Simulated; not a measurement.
Job for the program: R-wB97X-V/def2-TZVPPD on C2H6O (SMILES COC). Files ending in .json are basis or fitting sets from the Basis Set Exchange.

Input:
```yaml
crystal:
  periodic: [false, false, false]
  atoms:
    - {symbol: C, position_ang: [1.10561283, 0.23482959, 3.26493170]}
    - {symbol: O, position_ang: [-0.27921424, 0.46007353, 3.12013693]}
    - {symbol: C, position_ang: [-1.03414414, -0.72397028, 3.25101849]}
    - {symbol: H, position_ang: [1.48078222, -0.45625967, 2.49901256]}
    - {symbol: H, position_ang: [1.34158919, -0.17933082, 4.25400813]}
    - {symbol: H, position_ang: [1.60592007, 1.19540262, 3.15233346]}
    - {symbol: H, position_ang: [-0.75649123, -1.46216830, 2.48746194]}
    - {symbol: H, position_ang: [-2.08253922, -0.45841556, 3.12396680]}
    - {symbol: H, position_ang: [-0.89621450, -1.17839975, 4.24096790]}
basis:
  gaussian:
    orbitals: def2-TZVPPD.json
hamiltonian:
  xc: {name: wB97X-V}
scf: {lower_state_search: off}
```

Question: What total energy does the run end on?

Answer: -155.0385 hartree.

Question: How many basis functions does it have, and what does it roughly cost on one machine?

Answer: 216 functions; roughly 6 core-seconds.
